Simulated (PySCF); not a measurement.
Compound: maleonitrile, C4H2N2.
Numbering: `[N:1]#[C:2]/[CH:3]=[CH:4]\[C:5]#[N:6]` (hydrogens: H7 on C3; H8 on C4)

The same species was optimised twice, with GFN2-xTB and with PBE0-D3(BJ)/def2-SVP (PySCF), and the same property calculations (PySCF, gas phase) were run on both structures.

| coordinate | GFN2-xTB | PBE0-D3(BJ)/def2-SVP | change |
| --- | --- | --- | --- |
| C4–C5 (Å) | 1.409 | 1.424 | +0.015 |
| C2–C3 (Å) | 1.409 | 1.424 | +0.015 |
| C5≡N6 (Å) | 1.146 | 1.159 | +0.013 |
| N1≡C2 (Å) | 1.146 | 1.159 | +0.013 |
| C3=C4 (Å) | 1.340 | 1.347 | +0.007 |
| C3–C4–C5 (°) | 123.0 | 124.2 | +1.2 |
| C2–C3–C4 (°) | 123.1 | 124.2 | +1.1 |
| N1–C2–C3 (°) | 178.6 | 178.4 | -0.2 |
| C4–C5–N6 (°) | 178.6 | 178.4 | -0.2 |

Rotational constants: A = 7543, B = 2727, C = 2003 MHz (GFN2-xTB) against A = 7572, B = 2586, C = 1927 MHz (PBE0-D3(BJ)/def2-SVP). Point groups within 0.08 Å: C2v and C2v.

On the GFN2-xTB structure: HOMO (eV) -8.92 [PBE0/pcSseg-1]; LUMO (eV) -3.12 [PBE0/pcSseg-1]; dipole (D) 5.35 [PBE0/pcSseg-1]; GIAO shielding of N1/N6 (mean) (ppm) -78.6 [PBE0/pcSseg-1]; GIAO shielding of C2/C5 (mean) (ppm) 67.6 [PBE0/pcSseg-1]; GIAO shielding of C3/C4 (mean) (ppm) 60.9 [PBE0/pcSseg-1].

**Question.** What do these properties become on the PBE0-D3(BJ)/def2-SVP structure?

**Answer.** 
```csv
property,level,on GFN2-xTB,on PBE0-D3(BJ)/def2-SVP,change
HOMO (eV),PBE0/pcSseg-1,-8.92,-8.91,+0.01
LUMO (eV),PBE0/pcSseg-1,-3.12,-3.17,-0.05
dipole (D),PBE0/pcSseg-1,5.35,5.31,-0.04
"energy, GFN2-xTB geometry as zero (kcal/mol)",PBE0/pcSseg-1,0.0,-0.5,-0.5
GIAO shielding of N1/N6 (mean) (ppm),PBE0/pcSseg-1,-78.6,-84.5,-5.9
GIAO shielding of C2/C5 (mean) (ppm),PBE0/pcSseg-1,67.6,65.6,-2.0
GIAO shielding of C3/C4 (mean) (ppm),PBE0/pcSseg-1,60.9,58.6,-2.3
```

The heavy atoms differ by 0.043 Å rms after alignment. Among bonds between heavy atoms C2–C3 and C4–C5 change most and about equally (+0.015 Å). Changes are differences of the printed values. Neither structure is proved a minimum here.

Wall times with 8 atoms in the input: PBE0-D3(BJ)/def2-SVP geometry optimisation, 6.5 s; PBE0/pcSseg-1 NMR shielding (2 runs), 7.2 to 7.3 s each. They ran on one thread of Intel Xeon at 2.3 GHz. Each time covers all that its run computed. The hosts were shared with other jobs, which can slow a run.
